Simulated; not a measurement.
C3H5NS, SMILES C=C=NCS: vertical energies of changing the electron count, run with an electronic-structure code through its Python package.

Contents of `c3h5ns.xyz`:
```text
10

C    -0.38720    0.36870   -2.04380
C    -0.09950   -0.28800   -1.01870
N     0.19010   -0.92470   -0.10280
C    -0.11090   -0.36940    1.21080
S     0.95930    0.80650    1.95480
H    -0.97100   -0.03250   -2.87650
H    -0.13590    1.46110   -2.12030
H    -1.14370    0.09420    1.16180
H    -0.26350   -1.20450    1.95340
H     2.04550    0.03740    1.88410
```

The script, `c3h5ns_ip.py`:
```python
"""Vertical ionisation energy and electron affinity of C3H5NS."""

import dft as az

BASIS = "def2-SVPD"
XC = "pbe0"


def single_point(molecule, charge=0, unpaired=0):
    calc = molecule.calculation().basis(gaussian=BASIS).functional(XC).accuracy("high")
    if charge:
        calc = calc.charge(charge)
    if unpaired:
        calc = calc.spin("collinear", total=unpaired)
    return calc.run(threads=1, backend="cpu").report["free_energy_ev"]

geometry = az.Crystal.molecule_from_extxyz("c3h5ns.xyz")

# delta-SCF style differences, no relaxation
parent = single_point(geometry, 0, 0)
cation = single_point(geometry, 1, 1)
print(f"E(N)   = {parent:.5f} eV")
print(f"E(N-1) = {cation:.5f} eV  (1 unpaired)")
print(f"vertical ionisation energy {cation - parent:.3f} eV")
anion = single_point(geometry, -1, 1)
print(f"E(N+1) = {anion:.5f} eV  (1 unpaired)")
print(f"vertical electron affinity {parent - anion:.3f} eV" + ("" if anion < parent else " (unbound in this basis)"))
print(f"fundamental gap IP - EA = {cation + anion - 2 * parent:.3f} eV")
```

What does it cost to change the electron count at this fixed geometry?

At this unrelaxed geometry removing an electron costs 8.68 eV and an added one is unbound in this basis (by 0.79 eV).

The output:

```console
$ python c3h5ns_ip.py
E(N)   = -15499.32732 eV
E(N-1) = -15490.64650 eV  (1 unpaired)
vertical ionisation energy 8.681 eV
E(N+1) = -15498.54083 eV  (1 unpaired)
vertical electron affinity -0.786 eV (unbound in this basis)
fundamental gap IP - EA = 9.467 eV
```

Reading the output:
- The settings weren't tested for convergence.
- The geometry is a force-field or estimated start, not a minimum of this method, and the basis set is short of its limit. All parts are taken at fixed geometry, without zero-point energy. At an unrelaxed start these energies can be a whole eV from those at the minimum, and a small affinity can change sign.
- A negative electron affinity means that the anion is unbound here; its size hangs on the basis and tends to about zero as the basis grows, and so does its part in any gap built on it.
- It ran for 110 s on 1 thread of Arm Neoverse V2, with other jobs on the host, peak memory 0.89 GiB.

(Lines on the test bed's own set-up are left out of the output.)
